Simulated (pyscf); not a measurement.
•H₂Si–O–SiH₃ + water (H₂O) -> HO–SiH₂–O–SiH₃ + H atom (H•) (substitution at O; doublet surface; H–O broken, O–Si formed). Single points on ωB97X-D3(BJ)/def2-SVP structures (PySCF, gas phase). Energies in kJ/mol from the separated reactants.

| level | barrier | reaction energy |
|---|---|---|
| ωB97X-D3(BJ)/def2-TZVP | 78.3 | -53.8 |
| B3LYP-D3(BJ)/def2-TZVP | 80.2 | -37.1 |
| PBE0-D3(BJ)/def2-TZVP | 79.0 | -41.5 |
| M06-2X/def2-TZVP | (withheld) | (withheld) |
| ωB97M-D3(BJ)/def2-TZVP | 82.6 | -52.9 |
| HF/def2-TZVP | (withheld) | -65.7 |

Task: Fill in the missing entries.

Result: 
- M06-2X/def2-TZVP, barrier: 95.9
- M06-2X/def2-TZVP, reaction energy: -53.2
- HF/def2-TZVP, barrier: 152.3

The functionals in the table span 17.6 kJ/mol in this barrier, from ωB97X-D3(BJ) to M06-2X. On the reactant side the descent ends in a complex (not fully relaxed), 20.3 kJ/mol under the separated species and 98.6 kJ/mol under the saddle at ωB97X-D3(BJ)/def2-TZVP. At the saddle there is also a short H–Si contact that neither side keeps. One saddle was located; it need not be the lowest between these sides. The angle at the attacked O is 48° (front-side attack).
